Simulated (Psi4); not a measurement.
# PBE/pcseg-1 (sweep point 6) run of [CHO3]− (bicarbonate)

Aim: the vertical ionisation energy of [CHO3]− (bicarbonate) at PBE/pcseg-1 (sweep point 6), from 2 runs. 

The calculation is run with Psi4 1.11.

## 1. The molecule

[CHO3]− has 5 atoms, charge -1, and is taken as a singlet. As SMILES, `O=C([O-])O`. The shape is that of a PBE0-D4/def2-TZVPD optimisation. This is one conformer, not always the lowest.

Bond lengths: O1–C2 1.247 Å, C2–O3 1.231 Å, C2–O4 1.429 Å, O4–H5 0.962 Å. Angles: O1–C2–O3 132.2°, O1–C2–O4 113.6°, O3–C2–O4 114.3°, C2–O4–H5 101.8°.

## 2. The energy at PBE/pcseg-1 (sweep point 6)

The input, job.py:

```python
import psi4

psi4.set_memory(1600000000)
psi4.set_num_threads(1)
psi4.core.set_output_file('psi4.out', False)

geom = psi4.geometry("""
-1 1
O      0.160900    -1.120800    -0.668400
C      0.199300    -0.303100     0.271800
O      0.625100    -0.387700     1.423300
O     -0.358100     0.971500    -0.056000
H     -0.627200     0.840200    -0.970600
symmetry c1
""")

psi4.set_options({
    'puream': True,
    'scf_type': 'pk',
    'dft_radial_points': 99,
    'dft_spherical_points': 590,
})

E = psi4.energy("pbe/pcseg-1")
print(f'pbe/pcseg-1 energy: {E:.10f} Eh')
```

The run is started by

```console
$ python job.py
```

psi4.out:

```text
[...]
  Running in c1 symmetry.
[...]
  Nuclear repulsion =  113.495534010708070
[...]
  Multiplicity = 1
[...]
  Nalpha       = 16
  Nbeta        = 16
[...]
    Number of basis functions: 61
[...]
   @RKS iter   1:  -263.74098707257212   -9.98394e-02   1.65142e-02 DIIS/ADIIS
[...]
   @RKS iter  10:  -264.13631087948494   -1.04320e-08   2.11052e-07 DIIS
[...]
    Orbital Energies [Eh]
    ---------------------
    Doubly Occupied:
       1A    -18.535214     2A    -18.466060     3A    -18.461979
       4A     -9.772771     5A     -0.770022     6A     -0.674431
       7A     -0.646631     8A     -0.291712     9A     -0.181692
      10A     -0.159437    11A     -0.158184    12A     -0.114650
      13A     -0.034735    14A     -0.002251    15A      0.005984
      16A      0.035396
[...]
  @RKS Final Energy:  -264.13631087948494
   => Energetics <=
    Nuclear Repulsion Energy =            113.4955340107080701
    One-Electron Energy =                -596.2631018581741955
    Two-Electron Energy =                 250.2107413714692257
    DFT Exchange-Correlation Energy =     -31.5794844034880171
    Empirical Dispersion Energy =           0.0000000000000000
    VV10 Nonlocal Energy =                  0.0000000000000000
    Total Energy =                       -264.1363108794849381
[...]
 Multipole Moments:
 ------------------------------------------------------------------------------------
     Multipole            Electronic (a.u.)      Nuclear  (a.u.)        Total (a.u.)
 ------------------------------------------------------------------------------------
 L = 1.  Multiply by 2.5417464519 to convert [e a0] to [Debye]
 Dipole X            :          0.2997897           -0.7201993           -0.4204095
 Dipole Y            :         -0.3845218            0.9626795            0.5781577
 Dipole Z            :          0.4811997           -1.1166492           -0.6354495
 Magnitude           :                                                    0.9564552
[...]
```

Standard output:

```text
pbe/pcseg-1 energy: -264.1363108795 Eh
```

It took 5.7 s on 1 thread of Intel Xeon 6975P-C (Granite Rapids), shared host; peak memory 0.68 GiB.

## 3. Doublet neutral CHO3, same level

The input, run.py:

```python
import psi4

psi4.set_memory('1600 MB')
psi4.set_num_threads(1)
psi4.set_output_file('cho3.out', False)

geom = psi4.geometry("""
0 2
O      0.160900    -1.120800    -0.668400
C      0.199300    -0.303100     0.271800
O      0.625100    -0.387700     1.423300
O     -0.358100     0.971500    -0.056000
H     -0.627200     0.840200    -0.970600
units angstrom
symmetry c1
""")

psi4.set_options({
    'basis': 'pcseg-1',
    'reference': 'uks',
    'puream': True,
    'scf_type': 'pk',
    'dft_radial_points': 99,
    'dft_spherical_points': 590,
    'maxiter': 150,
})

E = psi4.energy('pbe')
print(f'total energy {E:.8f} hartree = {E * 27.211386:.5f} eV')
```

The run is started by

```console
$ python run.py
```

cho3.out:

```text
[...]
  Running in c1 symmetry.
[...]
  Nuclear repulsion =  113.495534010708070
[...]
  Multiplicity = 2
[...]
  Nalpha       = 16
  Nbeta        = 15
[...]
    Number of basis functions: 61
[...]
   @UKS iter   1:  -263.82423413097479   -1.83086e-01   1.16302e-02 ADIIS/DIIS
[...]
   @UKS iter  11:  -264.01560882949775   -4.68646e-09   9.84161e-07 DIIS
[...]
   @S^2 Observed:                7.532351112E-01
[...]
    Orbital Energies [Eh]
    ---------------------
    Alpha Occupied:
       1A    -18.840086     2A    -18.829803     3A    -18.816573
       4A    -10.088670     5A     -1.095924     6A     -1.004829
       7A     -0.976842     8A     -0.578562     9A     -0.510812
      10A     -0.477610    11A     -0.467730    12A     -0.424206
      13A     -0.339085    14A     -0.330874    15A     -0.327427
      16A     -0.316160
    Alpha Virtual:
      17A     -0.033517    18A      0.005046    19A      0.106743
      20A      0.196603    21A      0.267544    22A      0.347950
      23A      0.366960    24A      0.455723    25A      0.462182
[...]
  @UKS Final Energy:  -264.01560882949775
   => Energetics <=
    Nuclear Repulsion Energy =            113.4955340107080701
    One-Electron Energy =                -586.4111627816650980
    Two-Electron Energy =                 240.0821858815313021
    DFT Exchange-Correlation Energy =     -31.1821659400720357
    Empirical Dispersion Energy =           0.0000000000000000
    VV10 Nonlocal Energy =                  0.0000000000000000
    Total Energy =                       -264.0156088294977508
[...]
 Multipole Moments:
 ------------------------------------------------------------------------------------
     Multipole            Electronic (a.u.)      Nuclear  (a.u.)        Total (a.u.)
 ------------------------------------------------------------------------------------
 L = 1.  Multiply by 2.5417464519 to convert [e a0] to [Debye]
 Dipole X            :          0.4168994           -0.7201993           -0.3032999
 Dipole Y            :         -0.7383638            0.9626795            0.2243157
 Dipole Z            :          0.4629209           -1.1166492           -0.6537282
 Magnitude           :                                                    0.7547642
[...]
```

On the terminal:

```text
total energy -264.01560883 hartree = -7184.23064 eV
```

Wall time 8.1 s (1 thread of Intel Xeon 6975P-C (Granite Rapids), shared host); peak memory 0.68 GiB.

## 4. Outcome

Level: PBE/pcseg-1 (sweep point 6).

| quantity | value |
| --- | --- |
| singlet [CHO3]−: total energy | -264.13631 Eh |
| singlet [CHO3]−: HOMO energy | 0.96 eV |
| singlet [CHO3]−: LUMO energy | 5.95 eV |
| singlet [CHO3]−: HOMO–LUMO gap (to an unbound level, set by the basis) | 4.99 eV |
| doublet neutral CHO3: total energy | -264.01561 Eh |
| doublet neutral CHO3: dipole moment | 1.92 D |
| doublet neutral CHO3: HOMO energy (highest over α and β) | -8.32 eV |
| doublet neutral CHO3: LUMO energy (lowest over α and β) | -7.52 eV |
| doublet neutral CHO3: ⟨S²⟩ | 0.753 |
| vertical detachment energy (to the doublet neutral) | 3.284 eV |

What this shows: The vertical ionisation energy comes to 3.28 eV (317 kJ/mol). The negative HOMO energy of the first species, -0.96 eV, lies 4.25 eV below that difference. The HOMO (singlet [CHO3]−) lies at positive energy, 0.96 eV, as semi-local functionals often give for anions; only total energies tell whether the electron is bound.
